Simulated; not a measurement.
Trial structure: [CH2]+ (intended: bonds C1–H2, C1–H3), every atom displaced at random, sigma 0.40 A.

```xyz
3

C      0.2387     0.1022     0.3704
H     -0.8700     0.3472    -0.2242
H      0.6312    -0.4494    -0.1462
```
Charge +1, spin multiplicity 2.

The numbers are results of frozen-core CCSD(T)/def2-TZVP, unrestricted as run, not measurements.

After 6 energy evaluations the energy has fallen by 257.4 kJ/mol and the intended bonds are there. The end point (C2v): minimum.

Final geometry:
```xyz
3

C      0.0577     0.1055     0.2160
H     -0.9300     0.4518    -0.1135
H      0.8722    -0.5573    -0.1025
```

At the end point <S²> of the reference = 0.76. Bonds are judged by distance (1.2 times the sum of covalent radii, 1.32 for bridging hydrogen, 1.5 where pieces are held stiffly; atoms across a flat four-ring of two O, N, S or halogen bridges, and doubly bridged s-block atoms, are not joined).
